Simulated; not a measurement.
# What it costs to change the join: hcp Ti (0 0 1) on alpha cristobalite (1 0 1)

Periodic stacks without vacuum, hcp Ti (0 0 1) on alpha cristobalite (1 0 1); both interfaces of a cell carry the change. As cut, the substrate ends in OSi and OSi planes and the film in Ti and Ti planes. All cells share the in-plane lattice within 0.1 %; atoms, period and the film's lateral shift were relaxed first with the CHGNet potential, then at PBE, once from one start each, so registries can end apart. The unchanged cell is such a single relaxation too: if a lower arrangement of it exists, the changes cost more than shown. Left out: 1 cell whose period moved by more than 2.5 % (with added atoms, fell by over 1 % or rose by over 10 %) or whose in-plane lattice differs.

Plane-wave PAW runs of the program, PBE at 420 eV, without spin–orbit coupling or a Hubbard term. The stacks are run without spin polarisation. The cells are models built for this series, cut from the relaxed bulk crystals, not measured interface structures.

```
cell                                              atoms gained or lost  period at the end (Å)  total energy (eV)  energy per atom added, swapped in or removed (eV)
------------------------------------------------  --------------------  ---------------------  -----------------  -------------------------------------------------
unchanged                                                            –                  22.78         -84823.375                                                  –
1 H added at each interface                                       +2 H                  22.89         -84856.384                                              -0.63
1 O added at each interface                                       +2 O                  23.19         -85961.767                                                  ?
one O vacancy in the substrate at each interface                  −2 O                  22.61         -83683.632                                              +4.90
```

References, each relaxed at the same level, per atom: H from H2 molecule in a box, -15.872 eV; O from O2 molecule in a box, -564.968 eV. O2 is the spin-polarised triplet, which PBE overbinds. Gases are single molecules in a box, without zero-point energy.

**Question.** Work out the missing value, for «1 O added at each interface», and say where it stands among the rows.

**Answer.** [-85961.767 − (-84823.375) − 2 × (-564.968)] / 2 = -4.23 eV, number 1 of 3 from the lowest. A positive value means that the change costs energy against the references at 0 K, at PBE.
